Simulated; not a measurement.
Input file:

```yaml
crystal:
  periodic: [false, false, false]
  atoms:
    - {symbol: Al, position_ang: [0.000000, 0.000000, 0.056323]}
    - {symbol: N, position_ang: [0.000000, 0.000000, -1.863391]}
    - {symbol: H, position_ang: [0.000000, 0.000000, 1.807068]}
basis:
  gaussian: {orbitals: cc-pVDZ}
magnetization: {spin_polarized: false, initial_magnetization: 1}
hamiltonian: {xc: hf}
symmetry: c1
output: {forces: true, orbitals: {seedname: orbitals}}
```

```sh
$ dft run in.yaml --threads 1 --pin off --events-out ev --progress --plain --max-ram 2393MiB
```

(1) One thing in this input was set wrong on purpose, beside settings that are merely unusual. What is the gravest fault, and what does the program do?

Results:

(1) Unknown input key. How the run ends: refused.
```
Error: YAML parse error: error: line 11 column 1: unknown field `symmetry`, expected one of crystal, accuracy, basis, kpoints, hamiltonian, magnetization, projection, total_charge, correlation, batch, efield, external_charges, scf, relax, neb, saddle, md, ramp, phonons, dielectric, real_time, elastic, magnetic_configurations, gw, evaluate, workflow, output, checkpoint, execution
  --> <input>:11:1
   |
 9 | magnetization: {spin_polarized: false, initial_magnetization: 1}
10 | hamiltonian: {xc: hf}
11 | symmetry: c1
   | ^ unknown field `symmetry`, expected one of crystal, accuracy, basis, kpoints, hamiltonian, magnetization, projection, total_charge, correlation, batch, efield, external_charges, scf, relax, neb, saddle, md, ramp, phonons, dielectric, real_time, elastic, magnetic_configurations, gw, evaluate, workflow, output, checkpoint, execution
12 | output: {forces: true, orbitals: {seedname: orbitals}}
   |
```

Time and hardware: the calculation behind this (3 atoms in its input) lasted 0.03 s of wall time on one thread of Arm Neoverse V1. The host was shared with other jobs. The program was a development build.
